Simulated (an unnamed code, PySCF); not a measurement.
Species: chloro(trimethyl)silane, C3H9ClSi, net charge 0, singlet state. SMILES: C[Si](C)(C)Cl
Structure (B3LYP-D3(BJ)/def2-TZVP (unnamed code) minimum search):
```xyz
14

Si    -0.0511     0.1244    -0.3069
Cl     0.2680    -0.6522     1.6091
C     -1.7444    -0.4328    -0.8596
C      1.2876    -0.5566    -1.4147
C      0.0483     1.9836    -0.1788
H     -2.5174    -0.0672    -0.1816
H     -1.8077    -1.5218    -0.8893
H     -1.9624    -0.0520    -1.8609
H      1.2502    -1.6467    -1.4491
H      2.2767    -0.2630    -1.0593
H      1.1666    -0.1798    -2.4338
H     -0.1124     2.4418    -1.1583
H     -0.7094     2.3699     0.5050
H      1.0268     2.2990     0.1872
```

PBE beside other levels, property by property. Valence correlation only, unless marked. UHF or UKS for open shells. Spin-orbit coupling is left out. Non-relativistic. CBS marks a two-point X^-3 extrapolation of the correlation energy; Hartree-Fock from the larger set. [CCSD(T)-MP2]/basis is that difference in the basis named. Rows marked 298 K are enthalpies with B3LYP-D3(BJ) harmonic zero-point and thermal terms. Enthalpies of formation rest on the atoms' values in the G2/97 table (older ones for B and Si), with no core term in the frozen-core levels. Frequencies are from the unnamed code or PySCF. The coupled-cluster column (unnamed code) is a level with limits of its own: (a) RI-MP2/CBS(cc-pV(T+d)Z,cc-pV(Q+d)Z)+[CCSD(T)-MP2]/cc-pV(T+d)Z; (b) CCSD(T)/CBS(cc-pV(T+d)Z,cc-pV(Q+d)Z).

```tsv
property	HSE06/def2-TZVPD (unnamed code)	wB97M-V/def2-TZVPD (unnamed code)	RI-MP2/CBS(cc-pV(T+d)Z,cc-pV(Q+d)Z) (unnamed code)	coupled cluster	measured
C-Si bond dissociation enthalpy, 298 K, to [CH3] (CH3) + C[Si](C)Cl (kcal/mol)	87.9	95.0	97.1	94.0 (a)	-
Cl-Si bond dissociation enthalpy, 298 K, to C[Si](C)C + Cl atom (kcal/mol)	114.5	120.8	124.9	119.4 (a)	-
C-H bond dissociation enthalpy, 298 K, to [CH2][Si](C)(C)Cl + H atom (kcal/mol)	98.1	101.6	102.4	101.9 (b)	-
enthalpy of formation at 298 K by atomisation (kcal/mol)	-80.4	-86.2	-95.3	-85.0 (b)	-84.3
```

Measured values: CRC Handbook, as tabulated in the package chemicals; they hold spin-orbit effects, and any other conformers, which all levels lack, and core correlation, which the frozen-core levels lack. This is an older compilation, not checked against later work.

Question: What does PBE/def2-TZVPD (unnamed code) give for each property, and on which side of the measured value, or else of coupled cluster, does it fall?

Answer: 
- C-Si bond dissociation enthalpy, 298 K, to [CH3] (CH3) + C[Si](C)Cl: PBE lies 7.0 kcal/mol below coupled cluster; PBE gives 87.0 kcal/mol.
- Cl-Si bond dissociation enthalpy, 298 K, to C[Si](C)C + Cl atom: PBE lies 5.3 kcal/mol below coupled cluster; PBE gives 114.1 kcal/mol.
- C-H bond dissociation enthalpy, 298 K, to [CH2][Si](C)(C)Cl + H atom: PBE lies 3.6 kcal/mol below coupled cluster; PBE gives 98.3 kcal/mol.
- enthalpy of formation at 298 K by atomisation: PBE lies 2.2 kcal/mol below the measured value; PBE gives -86.5 kcal/mol.
